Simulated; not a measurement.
A nudged elastic band was laid between two geometries of FH + H2O + H4Si (10 atoms, charge 0, multiplicity 1).

These are results of an electronic-structure code, RKS PBE-D4/def2-SVP, not measurements.

- movable images: 7
- climbing image: yes
- spring: 5.0 eV/Å²
- optimiser: quadratic models (default)
- start path: through a guess of the saddle point
- force threshold: 0.05 eV/Å
- iteration limit: 60
- end points: relaxed

Initial state:

```xyz
10
Properties=species:S:1:pos:R:3
Si -1.144 0.156 0.737
H 0.116 -0.527 1.232
H -1.485 -0.292 -0.653
H -1.032 1.638 0.892
H -2.226 -0.358 1.654
H 1.500 0.204 -0.937
O 0.990 1.044 -0.963
H 1.019 -1.330 0.261
F 1.687 -1.551 -0.378
H 0.576 1.015 -1.846
```

Final state:

```xyz
10
Properties=species:S:1:pos:R:3
Si -1.099 0.720 0.510
H 0.852 -1.882 -1.785
H -1.591 -0.653 0.157
H -2.079 1.746 0.011
H -0.889 0.863 1.981
H 1.339 -0.129 0.531
O 0.439 1.033 -0.184
H 1.034 -1.704 -1.057
F 1.517 -0.953 0.991
H 0.475 0.958 -1.156
```

What changes between the two ends?

Bonds broken: Si1–H2, H6–O7, H8–F9. Bonds formed: Si1–O7, H2–H8, H6–F9. FH + H2O + H4Si becomes FH + H2 + H4OSi.

What energy profile does the band end with?

It converged. The highest image is number 3 of 0 to 8, 0.78 eV above the first end and 1.37 eV above the last; the last end lies 0.59 eV below the first. The profile has 2 maxima (images 1, 3) with wells between them (image 2): this band takes more than one step, which may be the mechanism or a detour left from its start path. Neighbouring images differ by up to 1.2 eV, so the band resolves the path poorly. A vibrational analysis at the climbing image gives one clearly imaginary mode, 739i cm⁻¹: a first-order saddle point. The orbitals stay closed-shell, which can raise the energy where a bond breaks towards radicals; this wasn't checked here.

```csv
image,path coordinate (Å),energy (eV),Si1–H2 (Å),H6–O7 (Å),H8–F9 (Å)
0,0.00,0.00,1.52,0.98,0.95
1,2.31,0.16,1.51,0.98,0.95
2,4.63,0.01,1.52,0.98,0.95
3,6.93,0.78,1.73,1.09,1.13
4,8.21,-0.46,2.77,1.61,2.04
5,9.49,-0.52,3.38,1.65,2.17
6,10.77,-0.53,3.54,1.64,2.18
7,12.05,-0.56,3.91,1.63,2.18
8,13.33,-0.59,3.98,1.63,2.23
```

What is the geometry of the highest image?


```xyz
10
Properties=species:S:1:pos:R:3
Si -0.927 0.265 0.368
H 0.067 -1.094 0.770
H -1.827 -0.659 -0.409
H -1.414 1.639 -0.118
H -1.219 0.350 1.843
H 1.358 -0.066 -0.612
O 0.745 0.793 -0.340
H 0.846 -1.388 0.131
F 1.695 -1.339 -0.620
H 0.676 1.499 -1.014
```

The run took 3.3 min on 2 threads of Arm Neoverse V1, with other jobs on the host, peak memory 0.14 GiB.
